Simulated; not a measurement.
in.yaml

```yaml
crystal:
  periodic: [false, false, false]
  atoms:
    - {symbol: Ti, position_ang: [0.000000, 0.000000, 0.000000]}
    - {symbol: C, position_ang: [0.000000, 0.000000, 2.000400]}
basis:
  gaussian: {orbitals: STO-3G, point_charges: [{charge: 0.50, position_ang: [3.436, 0.108, 0.563]}]}
total_charge: 1
magnetization: {spin_polarized: false, initial_magnetization: 7}
correlation: {method: sc_nevpt2, electrons: outside_noble_gas, active_space: {window: {electrons: 7, orbitals: 8}}}
scf: {lower_state_search: light}
output: {forces: true}
```

```sh
$ dft run in.yaml --threads 1 --pin off --events-out ev --progress --plain --max-ram 2393MiB
```

The program prints:

```
304 factors; integrals over basis functions are off by at most 2.3e-4 eV
mean field evaluation 1: about -23847.2919 eV, gradient 1.1e1 eV
mean field evaluation 2: about -23847.3107 eV, gradient 1.1e1 eV
mean field evaluation 4: about -23848.6158 eV, gradient 7.5e-1 eV
mean field evaluation 8: about -23848.6329 eV, gradient 1.0e-1 eV
mean field evaluation 16: about -23849.1649 eV, gradient 1.8e-3 eV
mean field evaluation 32: about -23849.1647 eV, gradient 2.0e-2 eV
mean field evaluation 64: about -23849.1115 eV, gradient 4.7e-2 eV
mean field evaluation 96: about -23846.8859 eV, gradient 5.3e-1 eV
mean field evaluation 128: about -23848.6137 eV, gradient 3.0e-1 eV
mean field evaluation 160: about -23848.6357 eV, gradient 1.3e-1 eV
mean field evaluation 192: about -23849.1649 eV, gradient 9.5e-3 eV
mean field evaluation 224: about -23848.6458 eV, gradient 4.2e-2 eV
mean field -23849.16498384 eV, -876.4406476114 hartree, gradient 1.8e-10 eV, S^2 15.750000; 14 other end points of the search recorded, 0 dependent functions left out
reference -23849.16498384 eV, -876.4406476114 hartree; 17, 10 occupied and 6, 13 virtual orbitals, 304 factors
state -23849.16498384 eV, -876.4406476114 hartree
state -23849.16498384 eV, -876.4406476114 hartree; corrected -23849.21098520 eV, -876.4423381304 hartree
WARN: 1 active orbitals are nearly empty or full. The corrections depend on them more than the energy does, and are more stable in an active space without them
the calculation of the forces begins
Error: an active orbital is full or empty, and SC-NEVPT2 has no forces then: leave it out of the active space
```

The run gave no result to rely on (stopped by an error).

Ran on 1 thread of Arm Neoverse V1, shared host: 3.7 s wall, 0.15 GiB peak host memory.
